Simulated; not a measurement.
Job for the program: R-wB97M-V/def2-TZVPPD on CH6O2 (a complex), monomers drawn apart or pushed together. Files ending in .json are basis or fitting sets from the Basis Set Exchange.

Input:
```yaml
crystal:
  periodic: [false, false, false]
  atoms:
    - {symbol: O, position_ang: [0.14487543, -0.00836163, -0.15266882]}
    - {symbol: H, position_ang: [-0.32316554, -0.70630735, -0.62397733]}
    - {symbol: H, position_ang: [-0.14574739, 0.81884071, -0.55223325]}
    - {symbol: C, position_ang: [0.64142808, -0.28735410, 4.20625267]}
    - {symbol: O, position_ang: [-0.52482135, -0.09920771, 3.42799479]}
    - {symbol: H, position_ang: [1.14343268, -1.23678794, 3.98220332]}
    - {symbol: H, position_ang: [0.33768173, -0.30300697, 5.25337953]}
    - {symbol: H, position_ang: [1.36689440, 0.52482834, 4.07329330]}
    - {symbol: H, position_ang: [-0.27153801, -0.08473177, 2.49247037]}
basis:
  gaussian:
    orbitals: def2-TZVPPD.json
hamiltonian:
  xc: {name: wB97M-V}
scf: {lower_state_search: off}
```

Question: Give the final energy of this run.

Answer: -192.1606 hartree.

Question: How many basis functions does it have, and what does it roughly cost on one machine?

Answer: 219 functions; about 8 core-seconds (a rough figure).
